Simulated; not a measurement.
A nudged elastic band was laid between two geometries of BFH₄O (7 atoms, charge 0, multiplicity 1).

Computed with RKS PBE-D4/cc-pVDZ.

| Property | Result |
| --- | --- |
| movable images | 5 |
| climbing image | yes |
| spring | 5.0 eV/Å² |
| optimiser | quadratic models (default) |
| start path | through a guess of the saddle point |
| force threshold | 0.03 eV/Å |
| iteration limit | 60 |
| end points | relaxed |

Initial state:

```xyz
7
Properties=species:S:1:pos:R:3
B 0.045 0.044 0.121
H 0.190 0.668 1.166
H 0.934 0.035 -0.721
F -1.257 0.023 -0.386
O 0.204 -1.596 0.739
H -0.060 -2.169 -0.014
H -0.534 -1.693 1.380
```

Final state:

```xyz
7
Properties=species:S:1:pos:R:3
B -0.093 -0.305 -0.989
H 0.419 -0.847 3.400
H 0.658 0.634 -1.113
F -0.873 -0.702 -2.022
O -0.149 -0.959 0.202
H -0.794 -1.696 0.174
H 0.353 -0.812 2.633
```

Question: Which bonds break or form, and what moves?

Answer: Bonds broken: B1–H2, O5–H7. Bonds formed: H2–H7. BFH4O becomes BFH2O + H2.

Question: What energy profile does the band end with?

Answer: The run converged. The highest image is number 2 of 0 to 6, 0.77 eV above the first end and 1.70 eV above the last; the last end lies 0.93 eV below the first. Neighbouring images differ by up to 1.6 eV, so the band resolves the path poorly. A vibrational analysis at the climbing image gives one clearly imaginary mode, 1206i cm⁻¹: a first-order saddle point. The orbitals stay closed-shell, which can raise the energy where a bond breaks towards radicals; this wasn't checked here.

```
image  path coordinate (Å)  energy (eV)  B1–H2 (Å)  O5–H7 (Å)  H2–H7 (Å)
    0                 0.00         0.00       1.23       0.98       2.48
    1                 0.92         0.02       1.23       0.98       2.13
    2                 1.85         0.77       1.40       1.27       1.05
    3                 2.96        -0.78       2.41       2.31       0.77
    4                 4.08        -0.91       3.44       2.62       0.77
    5                 5.19        -0.93       4.10       2.52       0.77
    6                 6.30        -0.93       4.45       2.49       0.77
```

Question: What is the geometry of the highest image?

Answer: 
```xyz
7
Properties=species:S:1:pos:R:3:forces:R:3
B 0.041 -0.237 0.006 -0.02 0.00 0.00
H -0.119 0.161 1.338 0.00 0.00 0.00
H 1.044 0.299 -0.415 0.00 0.00 0.01
F -1.158 -0.070 -0.641 0.00 0.00 0.00
O 0.278 -1.754 0.412 0.02 -0.03 0.01
H -0.585 -2.203 0.279 -0.01 0.01 -0.01
H 0.021 -0.883 1.306 0.00 0.02 -0.02
```

The run took 2.2 min on 1 thread of Arm Neoverse V1, with other jobs on the host, peak memory 0.1 GiB.
